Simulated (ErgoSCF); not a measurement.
**[NH2]− (SMILES [NH2-]) at 6 levels**

We compute a comparison of 6 runs (HF/STO-3G, HF/def2-SVP, UKT3/Ahlrichs VTZ, PBE0/def2-SVP, UBP86/6-311++G**, CAM-B3LYP/pcseg-2) of [NH2]−. 

The results are computed with ErgoSCF 3.8.

## 1. Starting point

[NH2]− has 3 atoms, charge -1, and is taken as a singlet. SMILES: `[NH2-]`. The shape is that of a PBE0-D4/def2-TZVPD optimisation.

Bond lengths: N1–H2 1.027 Å, N1–H3 1.027 Å. Angles: H2–N1–H3 101.8°.

## 2. A single-point energy at HF/STO-3G (run 1)

Input file input.ego:

```
# single point, H2N
set_nthreads("env")
molecule_inline Angstrom
N        0.342200      -0.203000       0.168700
H        0.125500       0.801200       0.156000
H       -0.467700      -0.598200      -0.324700
EOF
tmpdir = "."
charge = -1
scf.max_number_of_iterations = 120
scf.output_mulliken_pop = 1
scf.use_diagonalization = 1
basis = "STO-3G"
run "HF"
```

The basis set STO-3G is read from a file made from the Basis Set Exchange's data (not shown).

Command:

```bash
ergo < input.ego
```

The log of the run:

```text
[...]
INSC SCF_general constructor, number of basis functions: 7
[...]
INSC Energy   1 =        -46.90797395325
[...]
INDE E_LUMO =          1.13620949813
[...]
INSC Energy   8 =        -54.57791791103  ( diff     -0.000000000007134 )
[...]
RESC CONVERGED after   8 iterations.
RESC FINAL ENERGY:        -54.57791791103
[...]
INSC SCF: dipole_moment_x [atomic units] =      -0.79200391
INSC SCF: dipole_moment_y [atomic units] =       0.46984983
INSC SCF: dipole_moment_z [atomic units] =      -0.39044545
[...]
```

Run time: 0.44 s. Hardware: 1 thread of Arm Neoverse V1, shared host; peak memory 0.26 GiB.

## 3. A single-point energy at HF/def2-SVP (run 2)

Input file geom.xyz:

```xyz
3
H2N
N      0.342200    -0.203000     0.168700
H      0.125500     0.801200     0.156000
H     -0.467700    -0.598200    -0.324700
```

Input file run.inp:

```
set_nthreads(1)
molecule "geom.xyz"
tmpdir = "."
charge = -1
scf.use_diagonalization = 1
basis = "def2-SVP"
scf.output_mulliken_pop = 1
scf.max_number_of_iterations = 120
run "HF"
```

The basis set def2-SVP is read from a file made from the Basis Set Exchange's data (not shown).

Command:

```bash
ergo run.inp
```

The log of the run:

```text
[...]
INSC SCF_general constructor, number of basis functions: 24
[...]
INSC Energy   1 =        -18.52804859080
[...]
INDE E_LUMO =          0.45810182920
[...]
INSC Energy  14 =        -55.43566839849  ( diff     -0.000000000000540 )
[...]
RESC CONVERGED after  14 iterations.
RESC FINAL ENERGY:        -55.43566839849
[...]
INSC SCF: dipole_moment_x [atomic units] =      -0.93816938
INSC SCF: dipole_moment_y [atomic units] =       0.55656048
INSC SCF: dipole_moment_z [atomic units] =      -0.46250282
[...]
```

Run time: 0.97 s. Hardware: 1 thread of Arm Neoverse V1, shared host; peak memory 0.26 GiB.

Runs 3 to 4 aren't shown in full; the table further down has their settings and results.

## 4. A single-point energy at UBP86/6-311++G(d,p) (run 5)

Input file ergo.in:

```
set_nthreads(1)
molecule_inline
N    0.64666428  -0.38361440   0.31879680
H    0.23716063   1.51404857   0.29479728
H   -0.88382491  -1.13043417  -0.61359407
EOF
scf.force_unrestricted = 1
scf.starting_guess_disturbance = 0.05
tmpdir = "."
basis = "6-311++Gss"
charge = -1
scf.output_mulliken_pop = 1
scf.max_number_of_iterations = 80
scf.use_diagonalization = 1
run "BP86"
```

Command:

```bash
ergo ergo.in
```

The log of the run:

```text
[...]
INDF Weighted mixed functional:
[...]
INSC Energy   1 =        -24.20949392140
[...]
INDE E_LUMO =          0.14537464172
[...]
INSC Energy  14 =        -55.92811121271  ( diff     -0.000000000009770 )
[...]
RESC CONVERGED after  14 iterations.
RESC FINAL ENERGY:        -55.92811121271
RESC FINAL <S2> =          0.00000000000
[...]
INSC SCF: dipole_moment_x [atomic units] =      -1.08881335
INSC SCF: dipole_moment_y [atomic units] =       0.64592844
INSC SCF: dipole_moment_z [atomic units] =      -0.53679280
[...]
```

Run time: 1.5 s. Hardware: 1 thread of Arm Neoverse V1, shared host; peak memory 0.26 GiB.

## 5. A single-point energy at CAM-B3LYP/pcseg-2 (run 6)

Input file molecule.xyz:

```xyz
3

N      0.342200    -0.203000     0.168700
H      0.125500     0.801200     0.156000
H     -0.467700    -0.598200    -0.324700
```

Input file run.inp:

```
# Camb3lyp on H2N
set_nthreads(1)
molecule "molecule.xyz"
basis = "pcseg-2"
XC.radint = 1e-11
XC.angint = 41
tmpdir = "."
XC.sparse_mode = 0
charge = -1
scf.output_mulliken_pop = 1
scf.use_diagonalization = 1
scf.max_number_of_iterations = 120
run "Camb3lyp"
```

The basis set pcseg-2 is read from a file made from the Basis Set Exchange's data (not shown).

Command:

```bash
ergo run.inp
```

The log of the run:

```text
[...]
INSC SCF_general constructor, number of basis functions: 58
[...]
INSC Energy   1 =         -2.54272422738
[...]
INDE E_LUMO =          0.26324331124
[...]
INSC Energy  12 =        -55.88947793931  ( diff     -0.000000000004540 )
[...]
RESC CONVERGED after  12 iterations.
RESC FINAL ENERGY:        -55.88947793931
[...]
INSC SCF: dipole_moment_x [atomic units] =      -1.01623499
INSC SCF: dipole_moment_y [atomic units] =       0.60286670
INSC SCF: dipole_moment_z [atomic units] =      -0.50098852
[...]
```

It took 9 s on 1 thread of Arm Neoverse V1, shared host; peak memory 0.26 GiB.

## 6. The series

```
run              level           solver  SCF iteration cap  integration grid  energy (Eh)  wall time
  1          HF/STO-3G  diagonalisation                120                 –   -54.577918     0.44 s
  2        HF/def2-SVP  diagonalisation                120                 –   -55.435668     0.97 s
  3  UKT3/Ahlrichs VTZ     purification                100               GC2   -56.680120        2 s
  4      PBE0/def2-SVP  diagonalisation                120             Turbo   -55.729862      1.5 s
  5   UBP86/6-311++G**  diagonalisation                 80             Turbo   -55.928111      1.5 s
  6  CAM-B3LYP/pcseg-2  diagonalisation                120             Turbo   -55.889478        9 s
```

## 7. Results

| quantity | value |
| --- | --- |
| run 6: total energy | -55.88948 Eh |

What this shows: Totals of different functionals can't be ranked against each other. In run 1 the basis is minimal, so dipoles, gaps and forces are rough. All runs together took 15 s, the longest 9 s.
